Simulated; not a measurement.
Breaking the C1–H3 bond in CHN (SMILES C#N) (multiplicity 1 held, fragments rigid). Energies count from the point at 1.067 Å.
Geometry at that point (charge 0, multiplicity 1):
```xyz
3

C      0.00000     0.00000    -0.49688
N      0.00000     0.00000     0.64928
H      0.00000     0.00000    -1.56363
```

Signs of static correlation in cc-pVDZ, from runs.

```
R (Å)  T1 of restricted CCSD  ⟨S²⟩ of UHF  largest double amplitude of restricted CCSD
-----  ---------------------  -----------  -------------------------------------------
0.853                  0.013        0.000                                        0.102
0.960                  0.013        0.000                                        0.101
1.067                  0.013        0.000                                        0.100
1.173                  0.014        0.000                                        0.100
1.280                  0.015        0.000                                        0.099
1.440                  0.016        0.000                                        0.099
1.600                  0.019          [?]                                        0.098
1.867                  0.026        0.751                                        0.157
2.133                  0.037          [?]                                        0.276
2.454                  0.054        1.220                                        0.430
2.880                  0.077        1.284                                        0.625
3.414                  0.096        1.302                                        0.801
```

Problem. What belongs in the gaps?

Solution. 
- 1.600, ⟨S²⟩ of UHF: 0.009
- 2.133, ⟨S²⟩ of UHF: 1.067

Doubts at one or more of the structures used: a restricted determinant that unrestricted orbitals would lower (R-CCSD(T)/cc-pVDZ); other coupled-cluster roots lie near (R-CCSD(T)/cc-pVDZ); T1 above 0.05 (R-CCSD(T)/cc-pVDZ, U-CCSD(T)/cc-pVDZ); a spin-contaminated determinant (U-CCSD(T)/cc-pVDZ); the program's own flag: large difference (U-CCSD(T)/cc-pVDZ).
